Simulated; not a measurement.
System: fcc Pb. Method: PBE (PAW).

A relaxed, unreconstructed slab of the (210) face has 10 atoms, two equal faces of 28.423 Å² each and an energy of -119062.8794 eV. A bulk cell of 10 atoms with the same orientation and in-plane k mesh has -119064.1516 eV. Energies are extrapolated to zero smearing.

Numerical settings: plane-wave cutoff 500 eV, 12×12×1 k mesh (along the axes of the cell as run), Fermi–Dirac smearing 0.1 eV, scalar-relativistic PAW data made under PBE.

Worked out: γ = (E_slab − N E_bulk per atom)/2A = [-119062.8794 − 10 × (-119064.1516/10)]/(2 × 28.423) = 0.0224 eV/Å². With 16.022 J/m² per eV/Å² this is 0.36 J/m², or 0.64 eV per surface cell and face.

The program is a quantum-chemistry and plane-wave code.
